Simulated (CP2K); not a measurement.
**SF2 (sulfur difluoride): a chain of runs**

We compute energy and forces (CAM-B3LYP/TZVP-MOLOPT-PBE0-GTH), then energy and forces, then energy and forces, then energy and gradient, then energy and gradient, then energy and forces of SF2 (sulfur difluoride). The setting varied is the mixing alpha. 

The results are computed with CP2K 2026.2.

**1. The molecule**

The species is SF2 (3 atoms), meant as a singlet with charge 0. SMILES: `FSF`. Geometry: relaxed at GFN2-xTB.

Bond lengths: F1–S2 1.632 Å, S2–F3 1.632 Å. Angles: F1–S2–F3 97.2°.

**2. Energy and gradient at CAM-B3LYP/TZVP-MOLOPT-PBE0-GTH (core potential, admm exchange PBEX, admm type ADMM2) (run 1)**

run.inp

```
&GLOBAL
  PROJECT_NAME run
  RUN_TYPE ENERGY_FORCE
  PRINT_LEVEL MEDIUM
&END GLOBAL

&FORCE_EVAL
  METHOD QUICKSTEP
  &DFT
    BASIS_SET_FILE_NAME BASIS_MOLOPT_UZH
    BASIS_SET_FILE_NAME BASIS_ADMM_UZH
    POTENTIAL_FILE_NAME POTENTIAL_UZH
    &QS
      METHOD GPW
      EPS_DEFAULT 1.0E-10
    &END QS
    &MGRID
      CUTOFF 400
      REL_CUTOFF 50
      NGRIDS 4
    &END MGRID
    &POISSON
      PERIODIC NONE
      POISSON_SOLVER MULTIPOLE
    &END POISSON
    &SCF
      SCF_GUESS ATOMIC
      EPS_SCF 1.0E-06
      MAX_SCF 150
      ADDED_MOS 5
      &DIAGONALIZATION
        ALGORITHM STANDARD
      &END DIAGONALIZATION
      &MIXING
        METHOD DIRECT_P_MIXING
        ALPHA 0.05
      &END MIXING
    &END SCF
    &XC
      &XC_FUNCTIONAL
        &HYB_GGA_XC_CAM_B3LYP
        &END HYB_GGA_XC_CAM_B3LYP
      &END XC_FUNCTIONAL
      &HF
        FRACTION 1.0
        &SCREENING
          EPS_SCHWARZ 1.0E-09
        &END SCREENING
        &INTERACTION_POTENTIAL
          POTENTIAL_TYPE MIX_CL
          SCALE_COULOMB 0.19
          SCALE_LONGRANGE 0.46
          OMEGA 0.33
        &END INTERACTION_POTENTIAL
        &MEMORY
          MAX_MEMORY 1050
        &END MEMORY
      &END HF
    &END XC
    &AUXILIARY_DENSITY_MATRIX_METHOD
      ADMM_TYPE ADMM2
      EXCH_CORRECTION_FUNC PBEX
    &END AUXILIARY_DENSITY_MATRIX_METHOD
    &PRINT
      &MOMENTS
        PERIODIC F
        REFERENCE COM
        MAX_MOMENT 1
      &END MOMENTS
      &MO ON
        ENERGIES T
        OCCUPATION_NUMBERS T
        NDIGITS 6
        &EACH
          QS_SCF 0
        &END EACH
        ADD_LAST NUMERIC
      &END MO
      &HIRSHFELD OFF
      &END HIRSHFELD
    &END PRINT
  &END DFT
  &SUBSYS
    &CELL
      ABC 8.1 9.4 7.7
      PERIODIC NONE
    &END CELL
    &COORD
      F      0.454740     1.131520     0.375070
      S     -0.626960     0.131720    -0.328340
      F      0.172220    -1.263230    -0.046730
    &END COORD
    &TOPOLOGY
      &CENTER_COORDINATES
      &END CENTER_COORDINATES
    &END TOPOLOGY
    &KIND F
      BASIS_SET ORB TZVP-MOLOPT-PBE0-GTH-q7
      BASIS_SET AUX_FIT admm-dzp-q7
      POTENTIAL GTH-PBE0-q7
    &END KIND
    &KIND S
      BASIS_SET ORB TZVP-MOLOPT-PBE0-GTH-q6
      BASIS_SET AUX_FIT admm-dzp-q6
      POTENTIAL GTH-PBE0-q6
    &END KIND
  &END SUBSYS
  &PRINT
    &FORCES ON
    &END FORCES
  &END PRINT
&END FORCE_EVAL
```

The run is started by

```console
OMP_NUM_THREADS=1 cp2k.psmp -i run.inp > run.out 2>&1
```

Log:

```text
CP2K| version string:                                       CP2K version 2026.2
[...]
 GLOBAL| Method name                                                        CP2K
[...]
 GLOBAL| Run type                                                   ENERGY_FORCE
[...]
 DFT| Spin restricted Kohn-Sham (RKS) calculation                            RKS
 DFT| Multiplicity                                                             1
[...]
 DFT| Charge                                                                   0
[...]
 FUNCTIONAL| HYB_GGA_XC_CAM_B3LYP:
[...]
 QS| Method:                                                                 GPW
[...]
 QS| Density cutoff [a.u.]:                                                200.0
[...]
 QS| Relative density cutoff [a.u.]:                                        25.0
[...]
                             - Atoms:                                          3
[...]
                             - Spherical basis functions:                     51
[...]
 Number of electrons:                                                         20
[...]
     1 P_Mix/Diag. 0.50E-01    2.2     1.12652534       -57.9501695437 -5.80E+01
[...]
  *** SCF run converged in    64 steps ***
[...]
  Overlap energy of the core charge distribution:               0.00000000202253
  Self energy of the core charge distribution:               -155.12868487682977
  Core Hamiltonian energy:                                     43.28116456137797
  Hartree energy:                                              64.96562450951915
  Exchange-correlation energy:                                 -8.88214462270371
  Hartree-Fock Exchange energy:                                -3.29200061520470
  Total energy:                                               -59.05604104181854
[...]
 ENERGY| Total FORCE_EVAL ( QS ) energy [hartree]            -59.056041041818304
[...]
```

It took 2 min on 1 thread of AMD EPYC 9R14 (Zen 4), shared host; peak memory 0.67 GiB.

**3. Energy and gradient at CAM-B3LYP/TZVP-MOLOPT-PBE0-GTH (core potential, admm exchange PBEX, admm type ADMM2) (run 2)**

gas.inp

```
&GLOBAL
   PROJECT gas
   RUN_TYPE ENERGY_FORCE
   PRINT_LEVEL MEDIUM
&END GLOBAL
&FORCE_EVAL
   METHOD Quickstep
   &DFT
      BASIS_SET_FILE_NAME BASIS_MOLOPT_UZH
      BASIS_SET_FILE_NAME BASIS_ADMM_UZH
      POTENTIAL_FILE_NAME POTENTIAL_UZH
      CHARGE 0
      MULTIPLICITY 1
      &QS
         METHOD GPW
         EPS_DEFAULT 1.0E-10
      &END QS
      &MGRID
         CUTOFF 400
         REL_CUTOFF 50
         NGRIDS 4
      &END MGRID
      &POISSON
         PERIODIC NONE
         POISSON_SOLVER MULTIPOLE
      &END POISSON
      &SCF
         SCF_GUESS ATOMIC
         EPS_SCF 1.0E-06
         MAX_SCF 150
         ADDED_MOS 5
         &DIAGONALIZATION
            ALGORITHM STANDARD
         &END DIAGONALIZATION
         &MIXING
            METHOD DIRECT_P_MIXING
            ALPHA 0.1
         &END MIXING
      &END SCF
      &XC
         &XC_FUNCTIONAL
            &HYB_GGA_XC_CAM_B3LYP
            &END HYB_GGA_XC_CAM_B3LYP
         &END XC_FUNCTIONAL
         &HF
            FRACTION 1.0
            &SCREENING
               EPS_SCHWARZ 1.0E-09
               SCREEN_ON_INITIAL_P F
            &END SCREENING
            &INTERACTION_POTENTIAL
               POTENTIAL_TYPE MIX_CL
               SCALE_COULOMB 0.19
               SCALE_LONGRANGE 0.46
               OMEGA 0.33
            &END INTERACTION_POTENTIAL
            &MEMORY
               MAX_MEMORY 1050
            &END MEMORY
         &END HF
      &END XC
      &AUXILIARY_DENSITY_MATRIX_METHOD
         ADMM_TYPE ADMM2
         EXCH_CORRECTION_FUNC PBEX
      &END AUXILIARY_DENSITY_MATRIX_METHOD
      &PRINT
         &MOMENTS
            PERIODIC F
            REFERENCE COM
            MAX_MOMENT 1
         &END MOMENTS
         &MO ON
            ENERGIES T
            OCCUPATION_NUMBERS T
            NDIGITS 6
            &EACH
               QS_SCF 0
            &END EACH
            ADD_LAST NUMERIC
         &END MO
         &HIRSHFELD OFF
         &END HIRSHFELD
      &END PRINT
   &END DFT
   &SUBSYS
      &CELL
         ABC [angstrom] 8.1 9.4 7.7
         PERIODIC NONE
      &END CELL
      &COORD
         F      0.454740     1.131520     0.375070
         S     -0.626960     0.131720    -0.328340
         F      0.172220    -1.263230    -0.046730
      &END COORD
      &TOPOLOGY
         &CENTER_COORDINATES
         &END CENTER_COORDINATES
      &END TOPOLOGY
      &KIND F
         BASIS_SET ORB TZVP-MOLOPT-PBE0-GTH-q7
         BASIS_SET AUX_FIT admm-dzp-q7
         POTENTIAL GTH-PBE0-q7
      &END KIND
      &KIND S
         BASIS_SET ORB TZVP-MOLOPT-PBE0-GTH-q6
         BASIS_SET AUX_FIT admm-dzp-q6
         POTENTIAL GTH-PBE0-q6
      &END KIND
   &END SUBSYS
   &PRINT
      &FORCES ON
      &END FORCES
   &END PRINT
&END FORCE_EVAL
```

The run is started by

```console
OMP_NUM_THREADS=1 cp2k.psmp gas.inp > gas.out
```

Log:

```text
CP2K| version string:                                       CP2K version 2026.2
[...]
 GLOBAL| Method name                                                        CP2K
[...]
 GLOBAL| Run type                                                   ENERGY_FORCE
[...]
 DFT| Spin restricted Kohn-Sham (RKS) calculation                            RKS
 DFT| Multiplicity                                                             1
[...]
 DFT| Charge                                                                   0
[...]
 FUNCTIONAL| HYB_GGA_XC_CAM_B3LYP:
[...]
 QS| Method:                                                                 GPW
[...]
 QS| Density cutoff [a.u.]:                                                200.0
[...]
 QS| Relative density cutoff [a.u.]:                                        25.0
[...]
                             - Atoms:                                          3
[...]
                             - Spherical basis functions:                     51
[...]
 Number of electrons:                                                         20
[...]
     1 P_Mix/Diag. 0.10E+00    2.1     1.12652534       -57.9501695437 -5.80E+01
[...]
  *** SCF run converged in    36 steps ***
[...]
  Overlap energy of the core charge distribution:               0.00000000202253
  Self energy of the core charge distribution:               -155.12868487682977
  Core Hamiltonian energy:                                     43.28116590048622
  Hartree energy:                                              64.96562342026853
  Exchange-correlation energy:                                 -8.88214484658434
  Hartree-Fock Exchange energy:                                -3.29200064118145
  Total energy:                                               -59.05604104181830
[...]
 ENERGY| Total FORCE_EVAL ( QS ) energy [hartree]            -59.056041041818624
[...]
```

Wall time 70 s (1 thread of AMD EPYC 9R14 (Zen 4), shared host); peak memory 0.67 GiB.

Runs 3 to 5 aren't shown in full; the table further down has their settings and results.

**4. Energy and forces at CAM-B3LYP/TZVP-MOLOPT-PBE0-GTH (core potential, admm exchange PBEX, admm type ADMM2) (run 6)**

molecule.inp

```
&GLOBAL
  PROJECT_NAME molecule
  RUN_TYPE ENERGY_FORCE
  PRINT_LEVEL MEDIUM
&END

&FORCE_EVAL
  METHOD QS
  &DFT
    BASIS_SET_FILE_NAME BASIS_MOLOPT_UZH
    BASIS_SET_FILE_NAME BASIS_ADMM_UZH
    POTENTIAL_FILE_NAME POTENTIAL_UZH
    ! Quickstep
    &QS
      METHOD GPW
      EPS_DEFAULT 1.0E-10
    &END
    ! plane-wave cutoff in Ry
    &MGRID
      CUTOFF 400
      REL_CUTOFF 50
      NGRIDS 4
    &END
    ! isolated system
    &POISSON
      PERIODIC NONE
      POISSON_SOLVER MULTIPOLE
    &END
    ! self-consistent field
    &SCF
      SCF_GUESS ATOMIC
      EPS_SCF 1.0E-06
      MAX_SCF 150
      ADDED_MOS 5
      &DIAGONALIZATION
        ALGORITHM STANDARD
      &END
      &MIXING
        METHOD DIRECT_P_MIXING
        ALPHA 1
      &END
    &END
    ! functional
    &XC
      &XC_FUNCTIONAL
        &HYB_GGA_XC_CAM_B3LYP
        &END
      &END
      &HF
        FRACTION 1.0
        &SCREENING
          EPS_SCHWARZ 1.0E-09
        &END
        &INTERACTION_POTENTIAL
          POTENTIAL_TYPE MIX_CL
          SCALE_COULOMB 0.19
          SCALE_LONGRANGE 0.46
          OMEGA 0.33
        &END
        &MEMORY
          MAX_MEMORY 1050
        &END
      &END
    &END
    &AUXILIARY_DENSITY_MATRIX_METHOD
      ADMM_TYPE ADMM2
      EXCH_CORRECTION_FUNC PBEX
    &END
    ! extra output
    &PRINT
      &MOMENTS
        PERIODIC F
        REFERENCE COM
        MAX_MOMENT 1
      &END
      &MO ON
        ENERGIES T
        OCCUPATION_NUMBERS T
        NDIGITS 6
        &EACH
          QS_SCF 0
        &END
        ADD_LAST NUMERIC
      &END
      &HIRSHFELD OFF
      &END
    &END
  &END
  ! structure
  &SUBSYS
    &CELL
      ABC 8.1 9.4 7.7
      PERIODIC NONE
    &END
    &COORD
      F      0.454740     1.131520     0.375070
      S     -0.626960     0.131720    -0.328340
      F      0.172220    -1.263230    -0.046730
    &END
    &TOPOLOGY
      &CENTER_COORDINATES
      &END
    &END
    &KIND F
      BASIS_SET ORB TZVP-MOLOPT-PBE0-GTH-q7
      BASIS_SET AUX_FIT admm-dzp-q7
      POTENTIAL GTH-PBE0-q7
    &END
    &KIND S
      BASIS_SET ORB TZVP-MOLOPT-PBE0-GTH-q6
      BASIS_SET AUX_FIT admm-dzp-q6
      POTENTIAL GTH-PBE0-q6
    &END
  &END
  ! extra output
  &PRINT
    &FORCES ON
    &END
  &END
&END
```

The run is started by

```console
OMP_NUM_THREADS=1 cp2k.psmp molecule.inp > molecule.out
```

Log:

```text
CP2K| version string:                                       CP2K version 2026.2
 CP2K| Input file name                                              molecule.inp

[... 256 lines left out ...]
  Core Hamiltonian energy:                                     63.46602831642544
[... 2 lines left out ...]
  Hartree-Fock Exchange energy:                                -3.19261778035533
[... 7 lines left out ...]
 *  \___/     SCF run NOT converged. To continue the calculation regardless,   *
 *    |             please set the keyword IGNORE_CONVERGENCE_FAILURE.         *
[... 5 lines left out ...]
 ===== Routine Calling Stack =====

            4 scf_env_do_scf
            3 qs_energies
            2 qs_forces
            1 CP2K
```

It took 4.5 min on 1 thread of AMD EPYC 9R14 (Zen 4), shared host; peak memory 0.66 GiB.

The run stopped without converging.

**5. Overview of the runs**

```tsv
run	mixing alpha	energy (Eh)	dipole moment (D)	HOMO energy (eV)	LUMO energy (eV)	wall time
1	0.05	-59.056041	1.66	-9.00	-1.32	2 min
2	0.1	-59.056041	1.66	-9.00	-1.32	70 s
3	0.2	-59.056041	1.66	-9.00	-1.32	49 s
4	0.4	-59.056041	1.66	-9.00	-1.32	38 s
5	0.7	-59.056041	1.66	-9.00	-1.32	47 s
6	1	not converged	–	–	–	4.5 min
```

**6. Results**

```
                                            quantity         value
 run 5, CAM-B3LYP/TZVP-MOLOPT-PBE0-GTH: total energy  -59.05604 Eh
run 5, CAM-B3LYP/TZVP-MOLOPT-PBE0-GTH: dipole moment        1.66 D
  run 5, CAM-B3LYP/TZVP-MOLOPT-PBE0-GTH: HOMO energy      -9.00 eV
  run 5, CAM-B3LYP/TZVP-MOLOPT-PBE0-GTH: LUMO energy      -1.32 eV
run 5, CAM-B3LYP/TZVP-MOLOPT-PBE0-GTH: HOMO–LUMO gap       7.68 eV
```

**Reading.** Of the runs within 0.1 mEh of the first, run 4 is fastest: 38 s against 2 min. All runs together took 9.8 min, the longest 4.5 min. 1 of the 6 runs did not end normally.
